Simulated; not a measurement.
Reaction: C2H5N (SMILES C=NC) → C2H5N (SMILES C1NC1)
Each species at its own B3LYP-D3(BJ)/def2-TZVP minimum.

Total energies in hartree. Open shells are spin-unrestricted; no spin-orbit coupling. Cores are frozen in correlated methods. No relativity.

| species | HF/cc-pVTZ | CCSD(T)/cc-pVTZ | HF/cc-pVQZ | CCSD(T)/cc-pVQZ | CCSD(T)/cc-pVDZ | CCSDT(Q)/cc-pVDZ |
|---|---|---|---|---|---|---|
| 1: C2H5N (SMILES C=NC) | -133.11122 | -133.70668 | -133.12062 | -133.74681 | -133.56739 | -133.56925 |
| 2: C2H5N (SMILES N1CC1) | -133.08993 | -133.68935 | -133.09931 | -133.73008 | -133.54656 | -133.54816 |

Problem. Work out the isomerisation energy (enthalpy at 298 K, B3LYP-D3(BJ) rigid-rotor harmonic-oscillator terms) in kcal/mol: take Hartree-Fock from cc-pVQZ, extrapolate the CCSD(T) correlation energy as X^-3 (X = 3, 4), and add CCSDT(Q) - CCSD(T) in cc-pVDZ. The further terms named in the bracket sum to +0.00154 hartree. 1 hartree = 627.51 kcal/mol.

Solution. 
Species 1: correlation (64·(-0.62619) - 27·(-0.59546))/37 = -0.64861; step -0.00186; E1 = -133.12062 + (-0.64861) + (-0.00186) = -133.77109
Species 2: correlation (64·(-0.63077) - 27·(-0.59942))/37 = -0.65365; step -0.00160; E2 = -133.09931 + (-0.65365) + (-0.00160) = -133.75456
-1·E1 +1·E2 +0.00154 = 0.01807 hartree = 11.3 kcal/mol.
